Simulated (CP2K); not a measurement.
# OF (Oxygen monofluoride): PM3

Aim: the vertical doublet–quartet gap of OF (Oxygen monofluoride) at PM3, from 2 runs. 

Program for the calculation: CP2K 2026.2.

2 further runs of the same task are left out: 2 that didn't finish.

## 1. The structure to begin with

The species is OF (2 atoms), meant as a doublet with charge 0. As SMILES, `[O]F`. The shape is that of a PBE0-D4/def2-TZVP optimisation.

Bond lengths: O1–F2 1.330 Å.

## 2. A single-point energy at PM3

molecule.pdb reads:

```
HETATM    1 O    MOL A   1       0.000   0.000  -0.016  1.00  0.00           O
HETATM    2 F    MOL A   1       0.000   0.000   1.314  1.00  0.00           F
END
```

gas.inp reads:

```
&GLOBAL
   PROJECT gas
   RUN_TYPE ENERGY
   PRINT_LEVEL MEDIUM
&END
&FORCE_EVAL
   METHOD QUICKSTEP
   &DFT
      MULTIPLICITY 2
      LSD T
      &QS
         METHOD PM3
         EPS_DEFAULT 1.0E-10
         &SE
            &COULOMB
               CUTOFF [angstrom] 50
               RC_RANGE [angstrom] 0
            &END
            &EXCHANGE
               CUTOFF [angstrom] 50
               RC_RANGE [angstrom] 0
            &END
         &END
      &END
      &POISSON
         PERIODIC NONE
         POISSON_SOLVER ANALYTIC
      &END
      &SCF
         SCF_GUESS ATOMIC
         EPS_SCF 1.0E-07
         MAX_SCF 30
         &OT
            MINIMIZER DIIS
            PRECONDITIONER FULL_ALL
         &END
         &OUTER_SCF
            EPS_SCF 1.0E-07
            MAX_SCF 8
         &END
      &END
      &PRINT
         &MOMENTS
            PERIODIC F
            REFERENCE COM
            MAX_MOMENT 1
         &END
         &MO_CUBES
            NLUMO 3
            NHOMO -1
            WRITE_CUBE F
         &END
         &HIRSHFELD OFF
         &END
      &END
   &END
   &SUBSYS
      &CELL
         ABC 12 12 13.3
         PERIODIC NONE
      &END
      &TOPOLOGY
         COORD_FILE_NAME molecule.pdb
         COORD_FILE_FORMAT PDB
         CONN_FILE_FORMAT OFF
         &CENTER_COORDINATES
         &END
      &END
   &END
&END
```

Started as:

```bash
$ OMP_NUM_THREADS=1 cp2k.psmp -i gas.inp > gas.out 2>&1
```

Log, cut to the lines that bear on the results:

```text
CP2K| version string:                                       CP2K version 2026.2
[...]
 GLOBAL| Method name                                                        CP2K
[...]
 GLOBAL| Run type                                                         ENERGY
[...]
                             - Atoms:                                          2
[...]
                             - Spherical basis functions:                      8
[...]
 Number of electrons:                                                          7
[...]
     1 OT DIIS     0.15E+00    0.0     0.19300252       -25.9230900306 -2.59E+01
[...]
    25 OT DIIS     0.15E+00    0.0     0.00000008       -26.8053030589 -9.56E-13
  *** SCF run converged in    25 steps ***
  Core-core repulsion energy [eV]:                            354.44379123504967
  Core Hamiltonian energy [eV]:                             -1226.43182021877874
  Two-electron integral energy [eV]:                          285.15727611491690
  Electronic energy [eV]:                                   -1083.85318216132032
  Total energy [eV]:                                         -729.40939092627059
  Atomic reference energy [eV]:                               730.26124584394643
  Heat of formation [kcal/mol]:                                19.64424263131183
[...]
 SE_DIPOLE| Moment [Debye]         -0.00000002       0.00000026       0.10149733
 SE_DIPOLE| Derivative [a.u.]       0.00000000       0.00000000       0.00000000
 *** WARNING in qs_scf_post_se.F:140 :: Printing of MO cube files not ***
 *** implemented for Semi-Empirical method.                           ***
 ENERGY| Total FORCE_EVAL ( QS ) energy [hartree]            -26.805303058871338
[...]
```

Run time: 0.48 s. Hardware: 1 thread of Arm Neoverse V2, shared host.

## 3. The quartet at the same level

molecule.pdb is that of step 2.

gas.inp reads:

```
&FORCE_EVAL
    METHOD Quickstep
    &DFT
        MULTIPLICITY 4
        UNRESTRICTED_KOHN_SHAM T
        ! Quickstep
        &QS
            METHOD PM3
            EPS_DEFAULT 1.0E-10
            &SE
                &COULOMB
                    CUTOFF [angstrom] 50
                    RC_RANGE [angstrom] 0
                &END COULOMB
                &EXCHANGE
                    CUTOFF [angstrom] 50
                    RC_RANGE [angstrom] 0
                &END EXCHANGE
            &END SE
        &END QS
        &POISSON
            PERIODIC NONE
            POISSON_SOLVER ANALYTIC
        &END POISSON
        ! self-consistent field
        &SCF
            SCF_GUESS ATOMIC
            EPS_SCF 1.0E-07
            MAX_SCF 30
            &OT
                MINIMIZER DIIS
                PRECONDITIONER FULL_ALL
            &END OT
            &OUTER_SCF
                EPS_SCF 1.0E-07
                MAX_SCF 8
            &END OUTER_SCF
        &END SCF
        &PRINT
            &MOMENTS
                PERIODIC F
                REFERENCE COM
                MAX_MOMENT 1
            &END MOMENTS
            &MO_CUBES
                NLUMO 3
                NHOMO -1
                WRITE_CUBE F
            &END MO_CUBES
            &HIRSHFELD OFF
            &END HIRSHFELD
        &END PRINT
    &END DFT
    ! atoms, cell and kinds
    &SUBSYS
        &CELL
            ABC 12 12 13.3
            PERIODIC NONE
        &END CELL
        &TOPOLOGY
            COORD_FILE_NAME molecule.pdb
            COORD_FILE_FORMAT PDB
            CONN_FILE_FORMAT OFF
            &CENTER_COORDINATES
            &END CENTER_COORDINATES
        &END TOPOLOGY
    &END SUBSYS
&END FORCE_EVAL
&GLOBAL
    PROJECT_NAME gas
    RUN_TYPE ENERGY
    PRINT_LEVEL MEDIUM
&END GLOBAL
```

Started as:

```bash
$ OMP_NUM_THREADS=1 cp2k.psmp -i gas.inp > gas.out 2>&1
```

Log, cut to the lines that bear on the results:

```text
CP2K| version string:                                       CP2K version 2026.2
[...]
 GLOBAL| Method name                                                        CP2K
[...]
 GLOBAL| Run type                                                         ENERGY
[...]
                             - Atoms:                                          2
[...]
                             - Spherical basis functions:                      8
[...]
 Number of electrons:                                                          8
[...]
     1 OT DIIS     0.15E+00    0.0     0.14110636       -26.1086921278 -2.61E+01
[...]
     4 OT DIIS     0.15E+00    0.0     0.00000009       -26.6781326555 -3.03E-12
  *** SCF run converged in     4 steps ***
  Core-core repulsion energy [eV]:                            354.44379123504967
  Core Hamiltonian energy [eV]:                             -1227.09509360649304
  Two-electron integral energy [eV]:                          293.40478821480690
  Electronic energy [eV]:                                   -1080.39269949908953
  Total energy [eV]:                                         -725.94890826403980
  Atomic reference energy [eV]:                               730.26124584394643
  Heat of formation [kcal/mol]:                                99.44487490773163
[...]
 SE_DIPOLE| Moment [Debye]         -0.00000019       0.00000016       1.16927458
 SE_DIPOLE| Derivative [a.u.]       0.00000000       0.00000000       0.00000000
 *** WARNING in qs_scf_post_se.F:140 :: Printing of MO cube files not ***
 *** implemented for Semi-Empirical method.                           ***
 ENERGY| Total FORCE_EVAL ( QS ) energy [hartree]            -26.678132655466918
[...]
```

It took 0.51 s on 1 thread of Arm Neoverse V2, shared host.

## 4. Results

Level: PM3.

| quantity | value |
| --- | --- |
| doublet: total energy | -26.80530 Eh |
| doublet: dipole moment | 0.10 D |
| doublet: heat of formation | 19.6 kcal/mol |
| quartet: total energy | -26.67813 Eh |
| quartet: dipole moment | 1.17 D |
| quartet: heat of formation | 99.4 kcal/mol |
| vertical energy of the quartet above the doublet | 3.460 eV |

At this shape the quartet lies 3.46 eV (80 kcal/mol) above the doublet.
